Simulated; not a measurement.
C$_{3}$H$_{8}$S, SMILES `CC(C)S`. Charge 0, multiplicity 1. All single points use the PBE0-D4/def2-TZVP geometry. It is one conformer, not always the lowest.

```xyz
12

C     0.172   -1.210   -0.526
C    -0.130    0.276   -0.453
C    -0.730    0.678    0.882
S     1.327    1.286   -0.874
H     0.581   -1.485   -1.499
H     0.900   -1.492    0.239
H    -0.738   -1.793   -0.352
H    -0.831    0.537   -1.252
H    -1.649    0.116    1.072
H    -0.033    0.462    1.697
H    -0.961    1.743    0.909
H     2.091    0.882    0.156
```

(1) What is the dipole moment at B3LYP/def2-TZVPP? (Best estimate.)

(2) And with PBE, r2SCAN, ωB97M-V? (Estimate.)

(3) Give the Mulliken charges with B3LYP, r2SCAN, ωB97M-V in def2-TZVPP. (Best estimate.)

## Answers

(1) The calculation gave: 1.62 D, with components (-0.90, -1.06, 0.84) D in this frame, pointing from negative to positive charge.

(2) Computed: PBE 1.62 D, r2SCAN 1.72 D, ωB97M-V 1.61 D.

(3) Computed: 
```json
{"atom": "C1", "B3LYP": "-0.24", "r2SCAN": "-0.15", "ωB97M-V": "-0.29"}
{"atom": "C2", "B3LYP": "0.04", "r2SCAN": "0.14", "ωB97M-V": "-0.07"}
{"atom": "C3", "B3LYP": "-0.24", "r2SCAN": "-0.15", "ωB97M-V": "-0.29"}
{"atom": "S4", "B3LYP": "-0.20", "r2SCAN": "-0.22", "ωB97M-V": "-0.18"}
{"atom": "H5", "B3LYP": "0.10", "r2SCAN": "0.06", "ωB97M-V": "0.12"}
{"atom": "H6", "B3LYP": "0.07", "r2SCAN": "0.04", "ωB97M-V": "0.10"}
{"atom": "H7", "B3LYP": "0.08", "r2SCAN": "0.04", "ωB97M-V": "0.10"}
{"atom": "H8", "B3LYP": "0.07", "r2SCAN": "0.02", "ωB97M-V": "0.10"}
{"atom": "H9", "B3LYP": "0.08", "r2SCAN": "0.04", "ωB97M-V": "0.10"}
{"atom": "H10", "B3LYP": "0.07", "r2SCAN": "0.04", "ωB97M-V": "0.10"}
{"atom": "H11", "B3LYP": "0.10", "r2SCAN": "0.06", "ωB97M-V": "0.12"}
{"atom": "H12", "B3LYP": "0.08", "r2SCAN": "0.08", "ωB97M-V": "0.10"}
```

B3LYP here is the variant with VWN-RPA as its local correlation; programs differ in this.

Wall-clock times of runs on this molecule (12 atoms): PBE0-D4/def2-TZVPP single point, 1.8 s; B97M-V/def2-TZVPP single point, 4.6 s; wB97M-V/def2-TZVPP single point, 6 s; PBE0-D4/def2-TZVP relaxation, 10 s; PBE0-D4/def2-TZVP vibrational analysis, 93 s. They ran on 4 threads (processor not recorded). The program was a development build.
